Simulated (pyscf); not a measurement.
Concerted two-bond exchange: HC≡C–CH₂⁺ + water (H₂O) → HC⁺=C=CH₂ + water (H₂O)

The two formulas are resonance forms of one ion, the propargyl cation. This is an identity reaction: water takes a proton from one end carbon and gives another to the other end, so the reaction energy is zero by definition.

Gas phase, singlet surface, charge 1. Bonds broken: C1–H8, H5–O7. Bonds formed: C3–H5, O7–H8. PySCF, gas phase, ωB97X-D3(BJ)/def2-SVP geometries. MP2 and CC: frozen core, UHF for open shells. ΔMP2 is the change of the MP2 total energy from the triple- to the quadruple-zeta basis.

Transition state (Å):

```xyz
9

C     -1.7151    -1.0097    -0.0585
C     -1.7866     0.2836    -0.0024
C     -1.3560     1.5014    -0.1139
H     -2.4233    -1.8198     0.1396
H      0.3056     0.7623    -0.7145
H     -1.8075     2.4854     0.0445
O      0.7869    -0.1055    -0.9577
H      0.0831    -0.7922    -0.6801
H      1.6137    -0.2126    -0.4510
```

One imaginary mode, 376i cm⁻¹; descent along it reached the two sides named, in the forms told below.

```json
[
 {"bond": "C1–H8", "change": "breaks", "reactant side (Å)": "1.124", "saddle": "1.915", "product side": "5.1"},
 {"bond": "H5–O7", "change": "breaks", "reactant side (Å)": "0.966", "saddle": "1.022", "product side": "1.769"},
 {"bond": "C3–H5", "change": "forms", "reactant side (Å)": "5.1", "saddle": "1.915", "product side": "1.124"},
 {"bond": "O7–H8", "change": "forms", "reactant side (Å)": "1.769", "saddle": "1.022", "product side": "0.966"}
]
```

Electronic energies relative to the separated reactants (kcal/mol):

```tsv
level	barrier	reaction energy	reverse barrier
ωB97X-D3(BJ)/def2-TZVP	24.7	0.0	24.7
PBE/def2-TZVP	18.9	0.0	18.9
r²SCAN/def2-TZVP	19.8	0.0	19.8
B3LYP-D3(BJ)/def2-TZVP	22.7	0.0	22.7
PBE0-D3(BJ)/def2-TZVP	20.6	0.0	20.6
M06-2X/def2-TZVP	23.7	0.0	23.7
ωB97M-D3(BJ)/def2-TZVP	22.9	0.0	22.9
HF/def2-TZVP	35.3	0.0	35.3
MP2/def2-QZVPP	28.6	0.0	28.6
CCSD/def2-TZVPP	27.4	0.0	27.4
CCSD(T)/def2-TZVPP	25.2	0.0	25.2
CCSD(T)/def2-TZVPP + ΔMP2(QZVPP)	25.9	0.0	25.9
```

With CCSD(T)/def2-TZVPP + ΔMP2(QZVPP) energies and thermal terms (ideal gas, 1 atm, RRHO with modes under 100 cm⁻¹ raised to 100, one conformer, R ln 2 for chiral ones without a mode under 150 cm⁻¹), in kcal/mol:

| T (K) | ΔH‡ | ΔG‡ | ΔH | ΔG |
|---|---|---|---|---|
| 298 | 25.3 | 35.5 | 0.0 | 0.0 |
| 600 | 25.4 | 45.9 | 0.0 | 0.0 |
| 900 | 25.9 | 56.0 | 0.0 | 0.0 |
| 1200 | 26.6 | 66.0 | 0.0 | 0.0 |

On the reactant side the descent ends in a bound adduct, 14.6 kcal/mol under the separated species and 39.3 kcal/mol under the saddle at ωB97X-D3(BJ)/def2-TZVP. On the product side the descent ends in a bound adduct, 14.6 kcal/mol under the separated species and 39.3 kcal/mol under the saddle at ωB97X-D3(BJ)/def2-TZVP. HC≡C–CH₂⁺ lies 32.5 kcal/mol over its isomer cyclic C₃H₃+ (SMILES c1c[cH+]1) (electronic energy, ωB97M-D3(BJ)). This is the saddle that the search found; another between the same sides may lie lower. The CCSD(T) − MP2 part came from the unnamed code, without density fitting, on the same reference.
